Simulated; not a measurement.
Zinc-blende AlSb, treated with revPBE (PAW).

Input file:

Input:
```yaml
crystal:
  lattice:
    - [0.0, 3.131825384, 3.131825384]
    - [3.131825384, 0.0, 3.131825384]
    - [3.131825384, 3.131825384, 0.0]
  atoms:
    - { symbol: Al, position: [0.0, 0.0, 0.0] }
    - { symbol: Sb, position: [0.25, 0.25, 0.25] }
basis:
  ecutwfc: 520
  ecutrho_ratio: 4
  xc_grid: 2
kpoints:
  mp_grid: { grid: [10, 10, 10] }
hamiltonian:
  xc: revpbe
  dispersion: none
  pseudopotentials: { kind: paw }
scf:
  occupations: { method: fermi_dirac, width: 0.01 }
  convergence: { dr2_threshold: 0.0000000002 }
output:
  forces: true
  stress: true
  eigenvalues: true
```

Output (set-up and result lines):

```
Crystal: 2 atoms, lattice volume = 61.436 Å³
Basis set: ecut = 520 eV, 1639 PW (Γ), exchange–correlation on 72×72×72 points (8 copies of the dense FFT grid, shifted against one another)
Bands: 13, of which v1, the nominal top of the filled ones, is band 9 counted from 1 (8 counted from 0)
Symmetry: 24 space group operations
Space group: F-43m (ITA 216), of the structure as read, at distance tolerance 3.9e-5 Å
k-points: 47 of 1000 (time reversal used)
Functional: x = revpbe(κ = 1.245, μ = 0.2195149727645171), c = pbe(β = 0.06672455060314922)
SCF iter   1: F=—  HF=-7030.682137 eV  |F-HF|=—  |Δ(HF+E_count)|=         —  Δρ=2.04e-3  dr2=2.94e-3
SCF iter   2: F=—  HF=-7030.681189 eV  |F-HF|=—  |Δ(HF+E_count)|=   9.48e-4  Δρ=6.28e-4  dr2=4.46e-4
  ...
SCF iter   6: F=—  HF=-7030.681220 eV  |F-HF|=—  |Δ(HF+E_count)|=   2.52e-7  Δρ=5.12e-6  dr2=1.18e-8
SCF iter   7: F=-7030.681220 eV  HF=-7030.681220 eV  |F-HF|=1.36e-11  |Δ(HF+E_count)|=   6.32e-9  Δρ=3.35e-7  dr2=5.29e-11
SCF 1 converged in 7 iterations: F = -7030.681220 eV  dr2 = 5.29e-11
SCF converged after 7 iterations
Free energy (F): -7030.681220 eV
Internal energy: -7030.681220 eV  (E = F + TS)
E sigma→0 (E₀):  -7030.681220 eV
Fermi energy:    6.268678 eV
--- Forces (eV/Å), atoms counted from 1 ---
  atom   1  Al     0.00000000    -0.00000000     0.00000000
  atom   2  Sb    -0.00000000     0.00000000    -0.00000000
--- Stress (GPa, compression-positive) ---
       -0.004738      -0.000000      -0.000000
        0.000000      -0.004738       0.000000
        0.000000       0.000000      -0.004738
  P = ⅓ Tr σ = -0.0047 GPa (-0.047 kbar)
```

The PAW data were made under PBE.

The program is a quantum-chemistry and plane-wave code.
